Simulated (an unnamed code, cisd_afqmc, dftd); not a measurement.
Species: C₂HO, charge 0, doublet. C2HO (SMILES O=C=[CH], doublet).
B3LYP-D3(BJ)/def2-TZVP minimum from the unnamed code:
```
C
O 1 1.1710
C 1 1.2878 2 170.77
H 3 1.0711 1 137.10 2 -180.00
```
Charge 0, spin multiplicity 2.

Property: enthalpy of formation at 298 K (by atomisation, with harmonic B3LYP-D3(BJ) thermal terms and the atoms' measured values of the G2/97 table; no spin-orbit terms), in kcal/mol. UHF or UKS for unpaired electrons; spin-orbit terms are left out. Correlated methods leave the cores frozen. Rows without X2C or -DK are non-relativistic. AFQMC is phaseless with a CISD trial state; ± is one standard error, without the phaseless bias. Outlying blocks are dropped, and bars are widened where a walk drifts. Over all cases where full CI ran beside it in this data, AFQMC minus full CI had a median of +0.1 mEh and passed +0.4 mEh in a tenth of the cases. CBS(X,Y): correlation extrapolated as X^-3, Hartree-Fock from the larger set. A bracket is a step between two methods taken in the basis named. Functionals run without relativity, which enters their misses. '+ core + X2C': CCSD(T) terms for core correlation (cc-pwCVTZ) and scalar relativity (cc-pVTZ-DK). Where a partner has so few electrons that a lower coupled-cluster level is exact, that level stands in. The UHF reference of C2HO ([CH]=C=O, doublet) is spin-contaminated (<S^2> up to 0.07 over the pure value in the sets run).

Measured: 42.5 kcal/mol, 178.0 kJ/mol (Active Thermochemical Tables 1.112 (ions: stationary electron), as tabulated in the package chemicals); atomic spin-orbit terms, which the calculations lack, would raise the computed values.

```tsv
level	program	enthalpy of formation at 298 K (kcal/mol)	error against that value
HF/cc-pVTZ	unnamed code	183.0	140.5
PBE/def2-TZVPD	unnamed code	12.9	-29.6
PBE0-D4/def2-TZVPD	unnamed code + dftd4	33.6	-8.9
PBE0/def2-TZVPD	unnamed code	34.4	-8.1
wB97X-V/def2-TZVPD	unnamed code	42.1	-0.4
MP2/aug-cc-pVDZ	unnamed code	62.4	19.9
CCSD/cc-pVDZ	unnamed code	90.4	47.9
CCSD/aug-cc-pVTZ	unnamed code	67.8	25.3
CCSD(T)/cc-pVQZ	unnamed code	49.8	7.3
CCSD(T)/CBS(aug-cc-pVTZ,aug-cc-pVQZ) + core + X2C	unnamed code	42.7	0.2
CCSD(T)/CBS(cc-pVTZ,cc-pVQZ) + core + X2C	unnamed code	42.9	0.4
CCSDT(Q)/aug-cc-pVDZ	unnamed code	78.9	36.4
AFQMC/CISD/cc-pVDZ	cisd_afqmc	80.1 ± 0.3	37.6
CCSD(T)/CBS(cc-pVTZ,cc-pVQZ) + [CCSDT(Q) - CCSD(T)]/cc-pVDZ + core + X2C	unnamed code	41.5	-1.0
CCSD(T)/CBS(cc-pVTZ,cc-pVQZ) + [AFQMC/CISD - CCSD(T)]/cc-pVTZ + core + X2C	unnamed code + cisd_afqmc	42.8 ± 0.6	0.3
CCSD(T)/CBS(cc-pVTZ,cc-pVQZ) + [CCSDT(Q) - CCSD(T)]/cc-pVTZ + core + X2C	unnamed code	41.9	-0.6
```
